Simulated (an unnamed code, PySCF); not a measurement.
Species: methylidenecyclohexane, C₇H₁₂ (charge 0, singlet). SMILES: C=C1CCCCC1
Coordinates optimised at B3LYP-D3(BJ)/def2-TZVP (unnamed code):
```
C
C 1 1.3295
H 2 1.0835 1 121.52
H 2 1.0835 3 116.95 1 179.69
C 1 1.5050 2 122.87 3 -178.95
H 5 1.0913 1 110.48 2 1.13
H 5 1.0974 6 107.12 1 118.44
C 1 1.5050 2 122.87 3 -1.37
H 8 1.0913 1 110.48 2 -1.13
H 8 1.0974 9 107.12 1 -118.44
C 5 1.5364 6 110.76 7 118.01
H 11 1.0927 5 109.89 6 -60.77
H 11 1.0947 12 106.92 5 -118.00
C 11 1.5291 12 110.43 13 -118.81
H 14 1.0928 11 110.19 12 59.85
H 14 1.0961 15 106.60 11 118.35
C 14 1.5291 15 110.19 16 118.35
H 17 1.0927 14 110.43 15 -59.85
H 17 1.0947 18 106.92 8 118.00
```
Charge 0, spin multiplicity 1.


Quantity: enthalpy of formation at 298 K (from the atomisation energy, B3LYP-D3(BJ)/def2-TZVP harmonic zero-point and thermal terms from PySCF, and the atoms' enthalpies of formation in the G2/97 table; no spin-orbit terms, and no core term in the frozen-core levels), in kcal/mol. Cores are frozen in the correlated levels unless marked. Open shells are spin-unrestricted. Spin-orbit coupling is left out. No relativistic terms. The coupled-cluster limit lacks core correlation, which all-electron functionals hold. Basis-set limits of correlation are two-point, X^-3; Hartree-Fock from the larger set. The bracket is a focal-point correction in the basis named.

Measured: -6.0 kcal/mol (CRC Handbook, as tabulated in the package chemicals); it holds spin-orbit and relativistic effects, and any other conformers, which these rows lack, and core correlation, which the frozen-core levels lack. This is an older compilation, not checked against later work.

```csv
level,program,enthalpy of formation at 298 K (kcal/mol),error against measurement
HF/cc-pVDZ,unnamed code,480.4,486.4
HF/cc-pVQZ,unnamed code,459.5,465.5
B3LYP-D3(BJ)/def2-TZVPD,unnamed code + dftd3,-6.4,-0.4
B3LYP/def2-TZVPD,unnamed code,12.2,18.2
PBE0/6-31G*,unnamed code,-23.7,-17.7
PBE0/def2-TZVPD,unnamed code,-15.9,-9.9
"RI-MP2/CBS(aug-cc-pVTZ,aug-cc-pVQZ)+[CCSD(T)-MP2]/aug-cc-pVTZ",unnamed code,-4.1,1.9
```

Nearest to the measured value here: B3LYP-D3(BJ)/def2-TZVPD; farthest: HF/cc-pVDZ.
